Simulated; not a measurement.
Computed with an electronic-structure code on PBE0-D4/def2-TZVP structures; ΔE is electronic, products minus reactants. CCSD(T)/CBS adds triple-zeta CCSD(T) − MP2 to the extrapolated MP2 energy (def2 sets, frozen cores). This one scheme is used for every species. DFT in def2-TZVPP. B3LYP here is the variant with VWN-RPA as its local correlation; programs differ in this. HSE06 is defined as in plane-wave codes. Each species was taken in one conformer, which may not be the lowest.

Consider the hydrogenolysis of a C–C bond: `CCCC(C)O` + H₂ → `CCCCO` + CH₄.

`CCCC(C)O`:

```xyz
18

C    -1.571    0.363   -1.955
C    -0.292    0.062   -1.192
C    -0.533   -0.132    0.296
C     0.694   -0.559    1.088
C     1.791    0.480    1.104
O     0.358   -0.802    2.446
H    -1.378    0.505   -3.021
H    -2.293   -0.453   -1.853
H    -2.048    1.272   -1.579
H     0.178   -0.839   -1.604
H     0.422    0.876   -1.347
H    -0.928    0.790    0.739
H    -1.310   -0.898    0.429
H     1.092   -1.484    0.638
H     2.613    0.146    1.738
H     1.411    1.424    1.505
H     2.182    0.658    0.101
H    -0.388   -1.407    2.467
```

H₂:

Z-matrix (Å, degrees):
```
H
H 1 0.746
```

`CCCCO`:

Cartesian coordinates in Å:
```
C -0.058 1.027 1.888
C 0.599 0.310 0.721
C -0.404 -0.195 -0.304
C 0.254 -0.899 -1.473
O -0.672 -1.423 -2.402
H -0.627 1.896 1.546
H 0.681 1.378 2.611
H -0.752 0.366 2.414
H 1.312 0.984 0.231
H 1.189 -0.535 1.094
H -0.997 0.650 -0.679
H -1.111 -0.885 0.170
H 0.831 -1.757 -1.117
H 0.963 -0.219 -1.968
H -1.208 -0.697 -2.732
```

CH₄:

Cartesian coordinates in Å:
```
C 0.000 0.000 0.000
H -0.702 -0.104 0.827
H -0.544 -0.028 -0.944
H 0.719 -0.818 0.029
H 0.527 0.950 0.088
```

(1) Is it downhill or uphill in electronic energy at CCSD(T)/CBS, and by how much? (Estimate.)

(2) What do these levels give: PBE-D4, BLYP-D4, r2SCAN-D4, r2SCAN0-D4, HSE06-D4, PBE-QIDH, B3LYP, MP2/def2-SVP, CCSD/def2-TZVPP, HF/def2-QZVPP, SCS-MP2/def2-QZVPP, CCSD/CBS(def2)? (An estimate is asked.)

Largest T1 diagnostic among the species: 0.009.

Results:

(1) The program gave: Downhill: ΔE = -52.0 kJ/mol.

(2) Computed: PBE-D4 -53.9, BLYP-D4 -55.5, r2SCAN-D4 -54.3, r2SCAN0-D4 -56.3, HSE06-D4 -56.7, PBE-QIDH -56.7, B3LYP -69.2, MP2/def2-SVP -49.9, CCSD/def2-TZVPP -58.1, HF/def2-QZVPP -77.7, SCS-MP2/def2-QZVPP -54.1, CCSD/CBS(def2) -56.6 kJ/mol.

Leaving LDA and LC-ωPBE aside and taking each functional with its dispersion term where it has one, the values, not all of them listed here, spread over 13.7 kJ/mol, from B2PLYP to revPBE-D4. LDA lies +15.5 kJ/mol from PBE without D4. The D4 term adds +10.9 kJ/mol with B3LYP and +6.1 kJ/mol with PBE0; it sums over pairs of atoms, weighted by their polarisabilities, and B3LYP, whose exchange is more repulsive, gets the larger term. In def2-TZVPP, CCSD(T) changes the Hartree–Fock value by +24.3 kJ/mol (the triples alone add +4.6 kJ/mol) and MP2 changes it by +28.2 kJ/mol.

Wall-clock times of runs on species here (2 to 18 atoms): revPBE-D4/def2-TZVPP single point (4 runs), 0.1 to 2.6 s each on 2 to 4 threads, plus one NVIDIA H100 GPU for one of the runs; BLYP-D4/def2-TZVPP single point (4 runs), 0.1 to 2.6 s each on 2 to 4 threads, plus one NVIDIA H100 GPU for one of the runs; PBE0-D4/def2-TZVPP single point (4 runs), 0.05 to 4.1 s each on 2 to 4 threads, plus one NVIDIA H100 GPU for one of the runs; r2SCAN-D4/def2-TZVPP single point (4 runs), 0.2 to 6 s each on 2 to 4 threads, plus one NVIDIA H100 GPU for one of the runs; CCSD(T)/def2-TZVPP single point (4 runs), 0.1 s to 16 min each on 2 to 4 threads, plus one NVIDIA H100 GPU for one of the runs; MP2/def2-QZVPP single point (2 runs), 4.9 to 39 s each on 2 to 4 threads, plus one NVIDIA H100 GPU for one of the runs. They ran on AMD EPYC 7R13 or Arm Neoverse V1 (where recorded). Some hosts and some GPUs were shared, so the times are rough. The program was a development build.
